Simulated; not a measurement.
Saddle point of CH5FN2O, closed shell (CH₄N₂O ([NH2][C]([NH2])[O]) + HF → CH₄N₂O ([NH][C]([NH2])[OH]) + HF; bonds formed: H1–F7, O5–H6; bonds broken: H1–N2, H6–F7), PBE0-D4/def2-TZVP structure:

```tsv
atom	x (Å)	y (Å)	z (Å)
H1	0.9566	-1.3391	0.5357
N2	1.0155	-0.2179	0.0112
C3	-0.1994	0.2347	-0.0688
N4	-0.5589	1.4383	-0.5498
O5	-1.1861	-0.5003	0.3623
H6	-0.7503	-1.3629	0.7186
F7	0.3876	-2.2440	1.0100
H8	1.7734	0.3623	-0.3050
H9	0.1002	2.0072	-1.0457
H10	-1.5387	1.6218	-0.6685
```

Energies are electronic, without zero-point energy. Barriers and step energies count from the start structure reached by relaxing down the imaginary mode; all methods use the PBE0-D4 structures, on which another method's saddle can fall below an end. Basis: def2-TZVPP, with def2-QZVPP for the basis limit; cores frozen in the correlated methods. B3LYP uses VWN-RPA correlation. Extrapolation: Hartree–Fock as exp(−7.88 √X), correlation as X^−2.97.

| method | barrier (kcal/mol) | step energy (kcal/mol) |
| --- | --- | --- |
| SPW92 | 5.51 | 8.29 |
| PBE-D4 | 11.05 | 11.08 |
| BLYP-D4 | 12.99 | 12.07 |
| r2SCAN-D4 | 12.20 | 11.78 |
| B97M-V | 15.48 | 13.03 |
| PBE0-D4 | 13.00 | 11.98 |
| B3LYP-D4 | 14.19 | 12.66 |
| r2SCAN0-D4 | 13.66 | 12.36 |
| BHLYP-D4 | ? | 13.80 |
| CAM-B3LYP-D4 | 13.70 | 12.53 |
| wB97X-V | 14.54 | 12.86 |
| wB97M-V | ? | 12.45 |
| B2PLYP | 14.84 | 12.93 |
| PBE-QIDH | ? | 12.64 |
| RPA on PBE | 14.89 | 12.20 |
| HF | 22.77 | 17.00 |
| MP2 | 14.78 | 12.50 |
| CCSD | 16.46 | 13.10 |
| CCSD(T) | 15.22 | 12.43 |

(1) Fill in the withheld barriers. (Judge from chemistry; the value comes from the calculation.)

No T1 diagnostic of these runs exceeds 0.014.

## Answers

(1) Computed: PBE-QIDH 14.44; wB97M-V 14.50; BHLYP-D4 16.49 kcal/mol. Each is the energy of the saddle less that of the start structure, by the same method.

For comparison, the barrier by CCSD(T) at an estimated basis limit (MP2 extrapolated from triple and quadruple zeta, plus CCSD(T) − MP2 in triple zeta) is 15.04 kcal/mol.

Labels in which every atom is bracketed show which atoms are joined, not bond orders.

For scale, one of the runs: CCSD(T)/def2-TZVPP, 225 basis functions (an equivalent command: `dft run in.yaml --threads 4`). Time: 2.2 min of wall clock on 4 CPU threads; the host was shared. Peak host memory: 4.1 GiB.
